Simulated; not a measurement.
Someone proposes this structure and relaxes it. SO2, start shape: bent 150.

```xyz
3

S      0.0000     0.0000    -0.2785
O      1.5589     0.0000     0.1392
O     -1.5589     0.0000     0.1392
```
Charge 0, spin multiplicity 1.

Problem. Does this structure survive relaxation with PBE-D3(BJ)/def2-TZVP, restricted as run, and what comes out?

Solution. After 8 energy evaluations the energy has fallen by 44.8 kcal/mol and the intended bonds are there, in a shape that is bent, 119°. The end point (C2v): minimum.

Final geometry:
Distances (Å): S1–O2 1.457, S1–O3 1.457; angles (°): O2–S1–O3 119.0.

Bonds are judged by distance (1.2 times the sum of covalent radii, 1.32 for bridging hydrogen, 1.5 where pieces are held stiffly; atoms across a flat four-ring of two O, N, S or halogen bridges, and doubly bridged s-block atoms, are not joined).
